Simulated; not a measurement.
Breaking the C1–N2 bond in CN (multiplicity 2 held). Energies count from the point at 1.162 Å.


Restricted levels (R-, RO-) in cc, def2 and unpolarised 6-31G sets keep to the state of the molecule at rest. Unrestricted levels (U-) break spin symmetry where that is lower. Full CI gives the lowest state of the spin. Levels need not reach the same state.

Correlated levels freeze the cores.

Codes used: unnamed code (Gaussian basis) for Hartree–Fock, density functionals and correlated methods.

Q: What energy at R = 4.649 Å does RO-HF/6-31G give?

A: 321.3 kcal/mol

Q: Estimate the energy at R = 4.649 Å that FCI/6-31G returns for this input.

A: 143.6 kcal/mol

Q: What energy at R = 4.649 Å does U-HF/6-31G give?

A: 62.1 kcal/mol

Doubts at one or more of the structures used: a restricted determinant that unrestricted orbitals would lower (RO-HF/6-31G); a spin-contaminated determinant (U-HF/6-31G).

The program is an electronic-structure code.
